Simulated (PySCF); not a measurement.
Compound: C3H7NO2.
Numbering: `[CH3:1][CH:2]([CH3:3])[N+:4](=[O:5])[O-:6]` (hydrogens: H7, H8, H9 on C1; H10 on C2; H11, H12, H13 on C3)

Computed with PySCF at wB97X-D/pcSseg-2, non-relativistic, on one gas-phase PBE0-D3(BJ)/def2-TZVP geometry that isn't relaxed in the solvent. The solvent is an IEF-PCM continuum (van der Waals radii × 1.2). The model holds no explicit solvent molecules, cavitation or dispersion.

Gas phase at wB97X-D/pcSseg-2: HOMO -10.51 eV, LUMO 0.20 eV, dipole 3.95 D.

**Question.** What does the continuum do to the energy, the frontier levels and the dipole at wB97X-D/pcSseg-2 in chloroform?

**Answer.** 
```csv
solvent,ε,E(solvent) − E(gas) (kcal/mol),polarisation term (kcal/mol),distortion of the solute (kcal/mol),HOMO (eV),LUMO (eV),dipole (D)
chloroform,4.711,-4.59,-5.14,0.55,-10.66,0.06,4.63
```

Polarisation term: ½ Σ q·V over the induced surface charges. Distortion: the rise of the solute's own energy as its density leaves the gas-phase optimum.

**Question.** Which radius a makes the point-dipole formula ΔE = −[(ε − 1)/(2ε + 1)]·μ²/a³ give the value in chloroform, with the gas-phase dipole?

**Answer.** μ = 1.552 au and |ΔE| = 0.00731 Eh give a = 2.59 Å; the farthest nucleus lies 2.50 Å from the centroid of the nuclei. The formula assumes a rigid point dipole at the centre of a sphere.

The values belong to the conformer `[CH3:1][CH:2]([CH3:3])[N+:4](=[O:5])[O-:6]`: C1–C2–N4–O5 -116°.

The pairwise dispersion term of wB97X-D wasn't added to the energies; at a given geometry it leaves orbitals and properties as they are.

Run times: two timed runs behind this (wB97X-D/pcSseg-2 NMR shielding; inputs of 13 atoms) needed 60 s of wall time each, on one thread of Intel Xeon Platinum 8488C. The hosts were shared, so the times are rough.
